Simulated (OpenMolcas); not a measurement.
# URGE2/aug-pcseg-1 (PCM benzene) run of doublet FH2P+

We compute energy and forces of doublet FH2P+. 

The calculation is run with OpenMolcas 26.06.

## Step 1: The structure to begin with

The species is FH2P+ (4 atoms), typed as a doublet with charge +1. SMILES of the parent species: `FP`. Geometry: a GFN2-xTB relaxation, a rough one for these elements and not checked as a minimum. That shape belongs to the parent species and isn't relaxed for this state.

Bond lengths: F1–P2 1.632 Å, P2–H3 1.406 Å, P2–H4 1.406 Å. Angles: F1–P2–H3 93.5°, F1–P2–H4 93.5°, H3–P2–H4 91.6°.

## Step 2: Energy and forces at URGE2/aug-pcseg-1 (PCM benzene)

The input, mol.xyz:

```xyz
4

F      1.160540     0.668850    -0.222660
P     -0.072030    -0.369080    -0.479670
H     -1.053910     0.574260    -0.129560
H     -0.034600    -0.874030     0.831900
```

The input, calc.inp:

```
>>> EXPORT MOLCAS_PRINT=2
&GATEWAY
BasLib = $CurrDir
Coord = mol.xyz
Basis = aug-pcseg-1
Group = NoSym
RF-Input
PCM-Model
Solvent=benzene
End of RF-Input
&SEWARD
&SCF
UHF
Charge = 1
Spin = 2
KSDFT = RGE2
PrOrbitals = 1 2
&ALASKA
```

The basis set aug-pcseg-1 is read from a file made from the Basis Set Exchange's data (not shown).

Run with:

```console
$ export MOLCAS_MEM=1860
$ pymolcas calc.inp > calc.log
```

What it wrote:

```text
--- Start Module: gateway ---

                                              &GATEWAY

                       available to each process: 1.9 GB of memory, 1 thread

 Basis Set     1 Label: F.AUG-PCSEG-1
 Basis set is read from library:.
 basistype.tbl is not found

 Basis Set     2 Label: P.AUG-PCSEG-1
 Basis set is read from library:.
 basistype.tbl is not found

 Basis Set     3 Label: H.AUG-PCSEG-1
 Basis set is read from library:.
 basistype.tbl is not found

++    Symmetry information:
      ---------------------

                    Character Table for C1

                             E
                    a        1  x, y, xy, Rz, z, xz, Ry, yz, Rx, I
--

++    Basis set information:
      ----------------------

      Basis set label: F.AUG-PCSEG-1.........

      Electronic valence basis set:
      ------------------
      Associated Effective Charge   9.000000 au
      Associated Actual Charge      9.000000 au
      Nuclear Model: Point charge

      Shell  nPrim  nBasis  Cartesian Spherical Contaminant
         s       9       4        X
         p       5       3        X
         d       2       2                 X

      Basis set label: P.AUG-PCSEG-1.........

      Electronic valence basis set:
      ------------------
      Associated Effective Charge  15.000000 au
      Associated Actual Charge     15.000000 au
      Nuclear Model: Point charge

      Shell  nPrim  nBasis  Cartesian Spherical Contaminant
         s      13       5        X
         p      10       4        X
         d       2       2                 X

      Basis set label: H.AUG-PCSEG-1.........

      Electronic valence basis set:
      ------------------
      Associated Effective Charge   1.000000 au
      Associated Actual Charge      1.000000 au
      Nuclear Model: Point charge

      Shell  nPrim  nBasis  Cartesian Spherical Contaminant
         s       5       3        X
         p       2       2        X
--

++    Molecular structure info:
      -------------------------

                    ************************************************
                    **** Cartesian Coordinates / bohr, angstrom ****
                    ************************************************

     Center  Label                x              y              z                     x              y              z
        1      F1               2.193103       1.263943      -0.420766              1.160540       0.668850      -0.222660
        2      P2              -0.136117      -0.697460      -0.906445             -0.072030      -0.369080      -0.479670
        3      H3              -1.991601       1.085194      -0.244833             -1.053910       0.574260      -0.129560
        4      H4              -0.065385      -1.651677       1.572063             -0.034600      -0.874030       0.831900

                    ***************************************
                    *    InterNuclear Distances / bohr    *
                    ***************************************

               1 F1            2 P2            3 H3            4 H4
    1 F1       0.000000
    2 P2       3.083545        0.000000
    3 H3       4.192213        2.656767        0.000000
    4 H4       4.192014        2.656791        3.808134        0.000000

                    *******************************************
                    *    InterNuclear Distances / angstrom    *
                    *******************************************

               1 F1            2 P2            3 H3            4 H4
    1 F1       0.000000
    2 P2       1.631742        0.000000
    3 H3       2.218424        1.405900        0.000000
    4 H4       2.218318        1.405913        2.015178        0.000000

                    **************************************
                    *    Valence Bond Angles / degree    *
                    **************************************
                          Atom centers                 Phi
                      3 H3       2 P2       4 H4        91.56
--

            Nuclear Potential Energy             59.62901753 au

--- Stop Module: gateway /rc=_RC_ALL_IS_WELL_ ---

--- Start Module: seward ---

                                              &SEWARD

                       available to each process: 1.9 GB of memory, 1 thread

               SEWARD will generate:
                  Multipole Moment integrals up to order  2
                  Kinetic Energy integrals
                  Nuclear Attraction integrals (point charge)
                  One-Electron Hamiltonian integrals
                  Velocity integrals
                  Reaction Field integrals (PCM)
                  Orbital angular momentum around (  0.6805   0.0354  -0.6681 )
                  Velocity quadrupole around (  0.6805   0.0354  -0.6681 )
                  Two-Electron Repulsion integrals

                   Integrals are discarded if absolute value <: 1.00E-14
                   Integral cutoff threshold is set to       <: 1.00E-16

            Nuclear Potential Energy             59.62901753 au

      Basis set specifications :
      Symmetry species         a
      Basis functions           68

--- Stop Module: seward /rc=_RC_ALL_IS_WELL_ ---
--- Module seward spent 2 seconds ---

--- Start Module: scf ---

                                                &SCF

                       available to each process: 1.9 GB of memory, 1 thread

++    Input section:
      --------------

      Header of the integral files:

[... 9 lines left out ...]
      Nuclear repulsion energy =   59.62901753
[... 70 lines left out ...]
++ Convergence information
                               UHF RGE2       iterations: Energy and convergence statistics
[... 22 lines left out ...]
       Convergence after  18 Iterations
[... 3 lines left out ...]
 *                                             SCF/KS-DFT Program, Final results                                             *
 *                                                       Final Results                                                       *
[... 173 lines left out ...]
      Title: Natural orbitals
[... 60 lines left out ...]
   25    0.0962    0.0000         31 P2     2px    ( 0.855),    35 P2     2py    (-1.214),    39 P2     2pz    ( 0.807),    52 H3     1s     ( 1.358),
                                  61 H4     1s     (-1.358),

   26    0.4026    0.0000         27 P2     1s     (-2.511),

   27    0.0057    0.0000         27 P2     1s     (-1.626),
[... 28 lines of this table left out ...]
   41    0.3476    0.0000          4 F1     1s     ( 1.595),    27 P2     1s     (-2.453),    28 P2     1s     (-2.953),    48 P2     3d1+   (-1.583),
                                  64 H4     2px    ( 1.529),

   42    0.2225    0.0000          7 F1     2px    (-0.914),    10 F1     2py    ( 1.299),    13 F1     2pz    (-0.862),    36 P2     2py    (-0.700),
                                  50 P2     3d2+   ( 1.382),    53 H3     1s     ( 1.322),    55 H3     2px    ( 1.098),    62 H4     1s     (-1.323),
                                  64 H4     2px    (-0.873),

   43    0.3141    0.0000         27 P2     1s     (-3.265),

   44    0.2704    0.0000         31 P2     2px    ( 2.285),    35 P2     2py    (-3.250),    39 P2     2pz    ( 2.157),    52 H3     1s     ( 4.106),
[... 23 lines of this table left out ...]
   54    2.0886    0.0000         52 H3     1s     ( 1.334),    53 H3     1s     ( 0.912),    61 H4     1s     (-1.332),    62 H4     1s     (-0.911),
                                  67 H4     2pz    ( 0.804),

   55    1.1442    0.0000          4 F1     1s     (-1.776),    27 P2     1s     ( 2.590),    31 P2     2px    ( 2.000),    35 P2     2py    ( 2.239),

   56    1.6243    0.0000          4 F1     1s     (-0.784),     7 F1     2px    ( 0.943),    10 F1     2py    ( 0.488),    17 F1     3d1-   ( 0.569),
                                  19 F1     3d0    ( 0.607),    35 P2     2py    (-0.611),    39 P2     2pz    (-0.535),    44 P2     3d1-   (-0.607),
                                  55 H3     2px    ( 0.613),    59 H3     2pz    ( 0.501),    66 H4     2py    ( 0.784),

   57    0.6192    0.0000         27 P2     1s     ( 4.829),    31 P2     2px    (-3.418),    39 P2     2pz    ( 4.435),    52 H3     1s     (-3.577),
                                  61 H4     1s     (-3.577),

   58    0.4968    0.0000          4 F1     1s     ( 6.786),    31 P2     2px    (-5.310),    39 P2     2pz    ( 3.409),    52 H3     1s     (-4.930),
                                  61 H4     1s     (-4.938),

   59    0.5134    0.0000         52 H3     1s     (-2.731),    53 H3     1s     (-1.605),    61 H4     1s     ( 2.733),    62 H4     1s     ( 1.604),

   60    2.4489    0.0000          7 F1     2px    ( 0.750),    14 F1     3d2-   ( 0.892),    15 F1     3d2-   (-0.729),    26 P2     1s     ( 0.697),
                                  27 P2     1s     ( 1.305),    31 P2     2px    (-1.199),    35 P2     2py    (-0.704),    52 H3     1s     (-0.727),
                                  61 H4     1s     (-0.729),

   61    1.6668    0.0000         31 P2     2px    (-0.324),    35 P2     2py    ( 0.460),    39 P2     2pz    (-0.306),    52 H3     1s     (-0.532),
                                  54 H3     2px    (-0.504),    56 H3     2py    (-0.505),    61 H4     1s     ( 0.533),    63 H4     2px    ( 0.565),
                                  65 H4     2py    ( 0.418),

   62    0.4132    0.0000         31 P2     2px    (-4.110),    35 P2     2py    ( 5.817),    39 P2     2pz    (-3.868),    52 H3     1s     (-5.958),
                                  61 H4     1s     ( 5.956),

   63    2.6202    0.0000         10 F1     2py    ( 0.459),    22 F1     3d2+   (-0.776),    23 F1     3d2+   ( 0.544),    31 P2     2px    ( 0.639),
                                  35 P2     2py    (-0.908),    39 P2     2pz    ( 0.603),

   64    1.9768    0.0000          4 F1     1s     (-2.207),    27 P2     1s     ( 4.198),    28 P2     1s     ( 3.760),    39 P2     2pz    ( 2.780),
                                  52 H3     1s     (-2.638),    61 H4     1s     (-2.639),

   65    2.5663    0.0000         18 F1     3d0    (-0.747),    19 F1     3d0    ( 0.383),    20 F1     3d1+   (-0.474),    22 F1     3d2+   (-0.467),
                                  35 P2     2py    (-0.376),

--

++    Molecular properties:
      ---------------------

      Charge (e):
                      =    1.0000
      Dipole Moment (debye):
      Origin of the operator (angstrom)=    0.3601    0.0187   -0.3535
                   X= -3.1710E+00               Y= -2.0974E+00               Z=  2.0133E-01           Total=  3.8072E+00
      Center of Charge (angstrom)
                     X=   -0.30009092               Y=   -0.41794559               Z=   -0.31161924
      Quadrupole Moment (debye*angstrom):
      Origin of the operator (angstrom)=    0.3601    0.0187   -0.3535
                  XX= -1.3260E+01              XY=  4.1764E-01              XZ= -4.6563E-01              YY= -1.4083E+01
                  YZ= -1.2460E-01              ZZ= -1.3988E+01
      In traceless form (debye*angstrom)
                  XX=  7.7528E-01              XY=  6.2645E-01              XZ= -6.9845E-01              YY= -4.5860E-01
                  YZ= -1.8690E-01              ZZ= -3.1669E-01
--

--- Stop Module: scf /rc=_RC_ALL_IS_WELL_ ---
--- Module scf spent 15 seconds ---

--- Start Module: alaska ---

                                              &ALASKA

                       available to each process: 1.9 GB of memory, 1 thread

                     Threshold for contributions to the gradient: 1.000E-07

                    ********************************************
                    * Symmetry Adapted Cartesian Displacements *
                    ********************************************

           Irreducible representation : a
           Basis function(s) of irrep: x, y, xy, Rz, z, xz, Ry, yz, Rx, I

 Basis Label        Type   Center Phase
   1   F1           x         1     1
   2   F1           y         1     1
   3   F1           z         1     1
   4   P2           x         2     1
   5   P2           y         2     1
   6   P2           z         2     1
   7   H3           x         3     1
   8   H3           y         3     1
   9   H3           z         3     1
  10   H4           x         4     1
  11   H4           y         4     1
  12   H4           z         4     1

                     No automatic utilization of translational and rotational invariance of the energy is employed.

 DFT contribution computed for a moving grid.

 Conventional ERI gradients!

 **************************************************
 *              Molecular gradients               *
 **************************************************

  Irreducible representation: a
 ------------------------------------------------------------------------------------------
                              X                       Y                       Z
 ------------------------------------------------------------------------------------------
  F1                2.98872833094599E-03    1.31085361476124E-02    1.65891573612695E-02
  P2               -2.12654653991180E-02   -3.23436536600958E-02   -2.62003538948239E-02
  H3                2.56213308830366E-02   -1.35229608955769E-02    1.95956714053236E-02
  H4               -6.77541286201266E-03    3.25186054738549E-02   -1.09372190479311E-02
 ------------------------------------------------------------------------------------------

--- Stop Module: alaska /rc=_RC_ALL_IS_WELL_ ---
--- Module alaska spent 2 seconds ---

.##################.
.# Happy landing! #.
.##################.

    Timing: Wall=20.14 User=17.31 System=2.76
```

Wall time 21 s (1 thread of AMD EPYC 7R43 (Zen 3), shared host); peak memory 0.41 GiB.

## Step 3: Results

Level: URGE2/aug-pcseg-1 (PCM benzene).

| quantity | value |
| --- | --- |
| total energy | -441.05273 Eh |
| HOMO energy (highest over α and β) | -12.69 eV |
| LUMO energy (lowest over α and β) | -11.05 eV |
| ⟨S²⟩ | 0.752 |
| largest force on an atom | 2.404 eV/Å |

Mulliken charges run from -0.37 on F1 to +0.81 on P2; in a basis this large or diffuse they mean little.
